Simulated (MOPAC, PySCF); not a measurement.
C₅H₅N, SMILES `c1ccncc1`, neutral singlet in the gas phase. 

Cartesian coordinates (Å):
SMILES: c1ccncc1
```xyz
11

C     -0.3048     1.1506     0.1158
C      1.0376     0.7692     0.0720
C      1.3388    -0.5901    -0.0646
N      0.4090    -1.5443    -0.1555
C     -0.8724    -1.1709    -0.1127
C     -1.2836     0.1594     0.0215
H     -0.5833     2.2023     0.2217
H      1.8389     1.5084     0.1420
H      2.3835    -0.9213    -0.1021
H     -1.6171    -1.9722    -0.1891
H     -2.3467     0.4089     0.0510
```
Charge 0, spin multiplicity 1.

All levels are single points at this geometry (B3LYP-D3(BJ)/def2-SVP); Pople sets use spherical d functions. Orbital energies aren't observables, and empty levels follow the basis.

```csv
level,HOMO (eV),LUMO (eV),gap (eV),dipole (D),"vertical IE, Delta-SCF (eV)"
B3LYP-D3(BJ)/def2-TZVP in PySCF,-7.16,-1.06,6.10,2.22,9.50
PBE-D3(BJ)/def2-TZVP in PySCF,-5.84,-1.80,4.04,2.16,9.26
B3LYP/3-21G in PySCF,-6.55,-0.50,6.04,2.23,–
BP86/6-31G* in PySCF,-5.63,-1.48,4.15,2.12,–
HF/6-31G* in PySCF,-9.31,3.35,12.65,2.33,–
PM7 in MOPAC,-10.25,-0.25,10.00,2.41,–
```
